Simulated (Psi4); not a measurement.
# C3H8O2 (2-methoxyethanol): r2SCAN/def2-SVP

Aim: the energy change on altering one bond length of C3H8O2 (2-methoxyethanol) at r2SCAN/def2-SVP, from 2 runs. Input form: an ASE script.

The results are computed with Psi4 1.11.

2 further runs of the same task are left out: 2 set aside as unsound or not needed.

## Step 1: The structure to begin with

C3H8O2: 13 atoms, total charge 0, spin state singlet. SMILES: `COCCO`. The coordinates come from a PBE0-D4/def2-TZVP relaxation. This is a higher conformer, about 14 kJ/mol above the lowest found by a separate search.

Bond lengths: C1–O2 1.400 Å, O2–C3 1.400 Å, C3–C4 1.514 Å, C4–O5 1.410 Å, C1–H6 1.090 Å, C1–H7 1.099 Å, C1–H8 1.099 Å, C3–H9 1.104 Å, C3–H10 1.100 Å, C4–H11 1.097 Å, C4–H12 1.092 Å, O5–H13 0.960 Å. Some angles: C1–O2–C3 112.6°, O2–C3–C4 108.4°, C3–C4–O5 111.7°, O2–C1–H6 107.6°, O2–C1–H7 111.5°, O2–C1–H8 111.5°, O2–C3–H9 110.5°, O2–C3–H10 111.2°, C4–C3–H9 109.9°, C4–C3–H10 109.6°.

## Step 2: Energy and forces at r2SCAN/def2-SVP

The input, c3h8o2.xyz:

```xyz
13
C3H8O2
C      1.500200     1.121600     0.970800
O      0.162300     0.848100     0.662000
C      0.024000    -0.208700    -0.245700
C     -1.449900    -0.403900    -0.532700
O     -1.668200    -1.449700    -1.452500
H      1.513200     1.951300     1.677800
H      1.992500     0.253600     1.431600
H      2.070300     1.406800     0.075800
H      0.451300    -1.136400     0.173800
H      0.558800     0.001400    -1.184200
H     -1.986600    -0.567200     0.410500
H     -1.854700     0.501700    -0.988300
H     -1.427800    -2.279900    -1.033700
```

The input, run.py:

```python
import numpy as np
from ase.calculators.psi4 import Psi4
from ase.io import read

a = read('c3h8o2.xyz')
calc = Psi4(atoms=a, method='r2scan', basis='def2-SVP', memory='1600MB', num_threads=1, charge=0, multiplicity=1, label='psi4-calc')
calc.psi4.set_options({'puream': True, 'e_convergence': 1e-09, 'd_convergence': 1e-08, 'scf_type': 'pk', 'dft_radial_points': 99, 'dft_spherical_points': 590})
a.calc = calc

forces = a.get_forces()
print(f'energy: {a.get_potential_energy():.6f} eV')
print('forces / eV A^-1')
print(np.round(forces, 5))
```

Launch:

```bash
$ python run.py
```

psi4-calc.dat:

```text
[...]
  Running in c1 symmetry.
[...]
  Nuclear repulsion =  189.566255657449375
[...]
  Multiplicity = 1
[...]
  Nalpha       = 21
  Nbeta        = 21
[...]
    Number of basis functions: 110
[...]
   @RKS iter   1:  -268.84491478667860   -1.86661e-01   7.54187e-03 DIIS/ADIIS
[...]
   @RKS iter  12:  -269.19188814719666   -2.50111e-12   4.05301e-09 DIIS
[...]
  @RKS Final Energy:  -269.19188814719666
   => Energetics <=
    Nuclear Repulsion Energy =            189.5662556574493749
    One-Electron Energy =                -741.8150153369376767
    Two-Electron Energy =                 319.3696887126814659
    DFT Exchange-Correlation Energy =     -36.3128171803897999
    Empirical Dispersion Energy =           0.0000000000000000
    VV10 Nonlocal Energy =                  0.0000000000000000
    Total Energy =                       -269.1918881471966642
[...]
 Multipole Moments:
 ------------------------------------------------------------------------------------
     Multipole            Electronic (a.u.)      Nuclear  (a.u.)        Total (a.u.)
 ------------------------------------------------------------------------------------
 L = 1.  Multiply by 2.5417464519 to convert [e a0] to [Debye]
 Dipole X            :         -2.7863347            3.3866269            0.6002922
 Dipole Y            :         -0.7714824            0.4541565           -0.3173259
 Dipole Z            :         -1.0891014            1.4887119            0.3996104
 Magnitude           :                                                    0.7878674
[...]
  -Total Gradient:
     Atom            X                  Y                   Z
    ------   -----------------  -----------------  -----------------
       1        0.006339950226     0.000629304986     0.000861089067
       2        0.001640935610    -0.001825741444    -0.001419693448
       3        0.003665616496    -0.004618305868    -0.003329158266
       4       -0.001673622751     0.007611170816     0.004180419966
       5        0.001361129527    -0.003698943222     0.005458603228
       6       -0.000728715121    -0.004732472548    -0.004065350718
       7       -0.003840928172     0.004820276668    -0.002731162271
       8       -0.004240667426    -0.001666135172     0.004941616770
       9       -0.002515265732     0.006328575434    -0.001638984545
      10       -0.003181499968    -0.000163788248     0.006275753062
      11        0.002839898077    -0.000504144545    -0.006815256320
      12        0.001998516544    -0.005957909834     0.001778166294
[...]
```

The script printed:

```text
energy: -7325.084383 eV
forces / eV A^-1
[[-0.32601 -0.03236 -0.04428]
 [-0.08438  0.09388  0.073  ]
 [-0.18849  0.23748  0.17119]
 [ 0.08606 -0.39138 -0.21497]
 [-0.06999  0.19021 -0.28069]
 [ 0.03747  0.24335  0.20905]
 [ 0.19751 -0.24787  0.14044]
 [ 0.21806  0.08568 -0.25411]
 [ 0.12934 -0.32543  0.08428]
 [ 0.1636   0.00842 -0.32271]
 [-0.14603  0.02592  0.35045]
 [-0.10277  0.30637 -0.09144]
 [ 0.08498 -0.19322  0.17916]]
```

Wall time 59 s (1 thread of Intel Xeon 6975P-C (Granite Rapids), shared host); peak memory 0.59 GiB.

## Step 3: The distorted shape

The input, c3h8o2.xyz:

```xyz
13
C3H8O2
C      1.569347     1.649976     1.424629
O      0.231447     1.376476     1.115829
C      0.024000    -0.208700    -0.245700
C     -1.449900    -0.403900    -0.532700
O     -1.668200    -1.449700    -1.452500
H      1.582347     2.479676     2.131629
H      2.061647     0.781976     1.885429
H      2.139447     1.935176     0.529629
H      0.451300    -1.136400     0.173800
H      0.558800     0.001400    -1.184200
H     -1.986600    -0.567200     0.410500
H     -1.854700     0.501700    -0.988300
H     -1.427800    -2.279900    -1.033700
```

The input, c3h8o2_ase.py:

```python
import numpy as np
from ase.calculators.psi4 import Psi4
from ase.io import read

atoms = read('c3h8o2.xyz')
calc = Psi4(atoms=atoms, method='r2scan', basis='def2-SVP', memory='1600MB', num_threads=1, charge=0, multiplicity=1, label='c3h8o2')
calc.psi4.set_options({'puream': True, 'e_convergence': 1e-09, 'd_convergence': 1e-08, 'scf_type': 'pk', 'dft_radial_points': 99, 'dft_spherical_points': 590})
atoms.calc = calc

forces = atoms.get_forces()
print(f'energy: {atoms.get_potential_energy():.6f} eV')
print('forces / eV A^-1')
print(np.round(forces, 5))
```

Launch:

```bash
$ python c3h8o2_ase.py
```

c3h8o2.dat:

```text
[...]
  Running in c1 symmetry.
[...]
  Nuclear repulsion =  173.488853159232832
[...]
  Multiplicity = 1
[...]
  Nalpha       = 21
  Nbeta        = 21
[...]
    Number of basis functions: 110
[...]
   @RKS iter   1:  -268.76665588261517   -6.03346e-01   7.34435e-03 ADIIS/DIIS
[...]
   @RKS iter  13:  -269.09618900138366   -4.54747e-13   3.50985e-09 DIIS
[...]
  @RKS Final Energy:  -269.09618900138366
   => Energetics <=
    Nuclear Repulsion Energy =            173.4888531592328320
    One-Electron Energy =                -709.9038725384698409
    Two-Electron Energy =                 303.4393763048237815
    DFT Exchange-Correlation Energy =     -36.1205459269704221
    Empirical Dispersion Energy =           0.0000000000000000
    VV10 Nonlocal Energy =                  0.0000000000000000
    Total Energy =                       -269.0961890013836637
[...]
 Multipole Moments:
 ------------------------------------------------------------------------------------
     Multipole            Electronic (a.u.)      Nuclear  (a.u.)        Total (a.u.)
 ------------------------------------------------------------------------------------
 L = 1.  Multiply by 2.5417464519 to convert [e a0] to [Debye]
 Dipole X            :         -2.9450236            3.3696499            0.4246262
 Dipole Y            :         -1.1077890            0.3244288           -0.7833601
 Dipole Z            :         -1.3672476            1.3772871            0.0100395
 Magnitude           :                                                    0.8911012
[...]
  -Total Gradient:
     Atom            X                  Y                   Z
    ------   -----------------  -----------------  -----------------
       1        0.014527474352     0.022950398185     0.020195339438
       2        0.011018102172     0.044293596512     0.038078203317
       3       -0.001859247021    -0.015001712042    -0.013086500607
       4        0.000564541810    -0.014743563127    -0.014359815211
       5       -0.006918091058    -0.004612971164     0.005293793544
       6        0.002524367467    -0.008156225165    -0.006755439095
       7       -0.007168634030     0.002108384765    -0.005657184266
       8       -0.007600243997    -0.004844667601     0.002603292049
       9       -0.004734825405    -0.008983395394    -0.014135550751
      10       -0.005768159925    -0.014546631337    -0.005559105667
      11        0.003861526139     0.000439484732    -0.004875319601
      12        0.003063959723    -0.004521331011     0.002071223809
[...]
```

The script printed:

```text
energy: -7322.480277 eV
forces / eV A^-1
[[-0.74703 -1.18016 -1.03849]
 [-0.56657 -2.27767 -1.95806]
 [ 0.09561  0.77142  0.67293]
 [-0.02903  0.75814  0.73841]
 [ 0.35574  0.23721 -0.27222]
 [-0.12981  0.41941  0.34738]
 [ 0.36863 -0.10842  0.2909 ]
 [ 0.39082  0.24912 -0.13387]
 [ 0.24347  0.46194  0.72688]
 [ 0.29661  0.74802  0.28586]
 [-0.19857 -0.0226   0.2507 ]
 [-0.15756  0.2325  -0.10651]
 [ 0.07366 -0.29248  0.1917 ]]
```

Wall time 59 s (1 thread of Intel Xeon 6975P-C (Granite Rapids), shared host); peak memory 0.58 GiB.

## Step 4: What came out

Level: r2SCAN/def2-SVP.

```
                                                         quantity          value
                                        first shape: total energy  -269.19189 Eh
                                       first shape: dipole moment         2.00 D
                                         first shape: HOMO energy       -6.12 eV
                                         first shape: LUMO energy        1.47 eV
                                       first shape: HOMO–LUMO gap        7.59 eV
                            first shape: largest force on an atom     0.455 eV/Å
                                    distorted shape: total energy  -269.09619 Eh
                                   distorted shape: dipole moment         2.26 D
                                     distorted shape: HOMO energy       -5.41 eV
                                     distorted shape: LUMO energy       -2.86 eV
                                   distorted shape: HOMO–LUMO gap        2.55 eV
                        distorted shape: largest force on an atom     3.057 eV/Å
energy change with the O2–C3 bond stretched from 1.400 to 2.100 Å       2.604 eV
```

In words: One bond (distorted shape) is far stretched, which a spin-restricted single reference describes badly; a broken-symmetry solution may lie lower. With the O2–C3 bond stretched from 1.400 to 2.100 Å the energy rises by 2.60 eV (251 kJ/mol). The first shape isn't relaxed at this level, so the change isn't measured from a minimum. A restricted reference can't describe the breaking bond well at this length. The largest force (first shape) is 0.45 eV/Å: the shape isn't a stationary point for this species at this level.
